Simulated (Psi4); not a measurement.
**B2PLYP/cc-pVDZ (density fitting, density fitting for correlation, sweep point 7) run of [HO2]− (hydroperoxide(1-))**

What is the vertical ionisation energy of [HO2]− (hydroperoxide(1-)) at B2PLYP/cc-pVDZ (density fitting, density fitting for correlation, sweep point 7)? 

Program for the calculation: Psi4 1.11.

4 further runs of the same task are left out: 4 set aside as unsound or not needed.

## Step 1: Starting point

[HO2]− has 3 atoms, charge -1, and is taken as a singlet. As SMILES, `[O-]O`. The coordinates come from a PBE0-D4/def2-TZVPD relaxation.

Bond lengths: O1–O2 1.479 Å, O2–H3 0.961 Å. Angles: O1–O2–H3 100.1°.

## Step 2: A single-point energy at B2PLYP/cc-pVDZ (density fitting, density fitting for correlation, sweep point 7)

The input, job.in:

```
memory 1600 MB

molecule mol {
  -1 1
  O     -0.67606842     1.93808422    -0.15274656
  O     -0.45780505    -0.84259108    -0.34156800
  H      1.13389237    -1.09551203     0.49429566
  units bohr
  symmetry c1
}

set {
  basis cc-pVDZ
  reference rks
  puream true
  scf_type df
  num_frozen_docc 2
  dft_radial_points 150
  dft_spherical_points 974
}

e, wfn = energy("b2plyp", return_wfn=True)
```

Launch:

```
$ psi4 -n 1 job.in job.out
```

job.out:

```text
[...]
  Running in c1 symmetry.
[...]
  Nuclear repulsion =   29.527067201919131
[...]
  Multiplicity = 1
[...]
  Nalpha       = 9
  Nbeta        = 9
[...]
    Number of basis functions: 33
[...]
   @DF-RKS iter   1:  -150.51760972639542   -6.60882e-01   1.67508e-02 ADIIS/DIIS
[...]
   @DF-RKS iter   8:  -150.64585545308603   -2.83224e-08   8.93225e-07 DIIS
[...]
    Orbital Energies [Eh]
    ---------------------
    Doubly Occupied:
       1A    -19.439014     2A    -19.341286     3A     -0.858476
       4A     -0.582883     5A     -0.234050     6A     -0.117782
       7A     -0.117763     8A      0.038124     9A      0.062446
[...]
  @DF-RKS Final Energy:  -150.64585545308603
   => Energetics <=
    Nuclear Repulsion Energy =             29.5270672019191309
    One-Electron Energy =                -273.0288718100077290
    Two-Electron Energy =                 101.3864061438726480
    DFT Exchange-Correlation Energy =      -8.5304569888700605
    Empirical Dispersion Energy =           0.0000000000000000
    VV10 Nonlocal Energy =                  0.0000000000000000
    Total Energy =                       -150.6458554530860283
[...]
 Multipole Moments:
 ------------------------------------------------------------------------------------
     Multipole            Electronic (a.u.)      Nuclear  (a.u.)        Total (a.u.)
 ------------------------------------------------------------------------------------
 L = 1.  Multiply by 2.5417464519 to convert [e a0] to [Debye]
 Dipole X            :         -0.3085339            0.8887421            0.5802082
 Dipole Y            :          0.1208221           -0.7937641           -0.6729420
 Dipole Z            :         -0.0000000           -0.0000000           -0.0000000
 Magnitude           :                                                    0.8885339
[...]
```

Run time: 7.5 s. Hardware: 1 thread of Intel Xeon at 2.70GHz, shared host; peak memory 0.63 GiB.

## Step 3: Doublet neutral HO2 at the same level

The input, input.inp:

```
memory 1600 MB

molecule {
  0 2
  O     -0.67606842     1.93808422    -0.15274656
  O     -0.45780505    -0.84259108    -0.34156800
  H      1.13389237    -1.09551203     0.49429566
  units bohr
  symmetry c1
}

set basis cc-pVDZ
set reference uks
set puream true
set scf_type df
set num_frozen_docc 2
set dft_radial_points 150
set dft_spherical_points 974
set maxiter 100

e_tot, wfn = energy("b2plyp", return_wfn=True)
```

Launch:

```
$ psi4 input.inp input.out -n 1
```

input.out:

```text
[...]
  Running in c1 symmetry.
[...]
  Nuclear repulsion =   29.527067201919131
[...]
  Multiplicity = 2
[...]
  Nalpha       = 9
  Nbeta        = 8
[...]
    Number of basis functions: 33
[...]
   @DF-UKS iter   1:  -150.61985980377611   -7.63132e-01   7.23547e-03 ADIIS/DIIS
[...]
   @DF-UKS iter  13:  -150.65645432622796   -3.97509e-09   4.85657e-07 DIIS
[...]
   @S^2 Observed:                7.587475493E-01
[...]
    Orbital Energies [Eh]
    ---------------------
    Alpha Occupied:
       1A    -19.861541     2A    -19.836960     3A     -1.278486
       4A     -1.039309     5A     -0.614240     6A     -0.566587
       7A     -0.523486     8A     -0.415372     9A     -0.413600
    Alpha Virtual:
      10A      0.063202    11A      0.119088    12A      0.654316
      13A      0.920077    14A      0.937520    15A      0.972405
      16A      1.029938    17A      1.048155    18A      1.137064
      19A      1.375197    20A      1.381077    21A      1.549586
      22A      1.785735    23A      2.200062    24A      2.386761
      25A      2.444810    26A      2.611892    27A      2.647804
[...]
  @DF-UKS Final Energy:  -150.65645432622796
   => Energetics <=
    Nuclear Repulsion Energy =             29.5270672019191309
    One-Electron Energy =                -266.0148374423449127
    Two-Electron Energy =                  94.1566997885316823
    DFT Exchange-Correlation Energy =      -8.3253838743338555
    Empirical Dispersion Energy =           0.0000000000000000
    VV10 Nonlocal Energy =                  0.0000000000000000
    Total Energy =                       -150.6564543262279585
[...]
 Multipole Moments:
 ------------------------------------------------------------------------------------
     Multipole            Electronic (a.u.)      Nuclear  (a.u.)        Total (a.u.)
 ------------------------------------------------------------------------------------
 L = 1.  Multiply by 2.5417464519 to convert [e a0] to [Debye]
 Dipole X            :         -0.1797037            0.8887421            0.7090383
 Dipole Y            :          0.5207314           -0.7937641           -0.2730327
 Dipole Z            :          0.0000000           -0.0000000            0.0000000
 Magnitude           :                                                    0.7597909
[...]
```

Wall time 15 s (1 thread of Intel Xeon at 2.70GHz, shared host); peak memory 0.63 GiB.

## Step 4: Summary of results

At B2PLYP/cc-pVDZ (density fitting, density fitting for correlation, sweep point 7), 2 core orbitals frozen:

| quantity | value |
| --- | --- |
| singlet [HO2]−: total energy | -150.76767 Eh |
| singlet [HO2]−: HOMO energy (SCF part's orbitals) | 1.70 eV |
| singlet [HO2]−: LUMO energy (SCF part's orbitals) | 9.81 eV |
| singlet [HO2]−: HOMO–LUMO gap (to an unbound level, set by the basis) | 8.11 eV |
| doublet neutral HO2: total energy | -150.77549 Eh |
| doublet neutral HO2: HOMO energy (SCF part's orbitals) (highest over α and β) | -10.54 eV |
| doublet neutral HO2: LUMO energy (SCF part's orbitals) (lowest over α and β) | -1.04 eV |
| doublet neutral HO2: ⟨S²⟩ | 0.759 |
| vertical detachment energy (to the doublet neutral) | -0.213 eV |

What this shows: The species is unbound against losing an electron at this level, by 0.21 eV (−4.9 kcal/mol); missing correlation or diffuse functions can give that sign where the real anion is bound. The HOMO (singlet [HO2]−) lies at positive energy, 1.70 eV; only total energies tell whether the electron is bound.
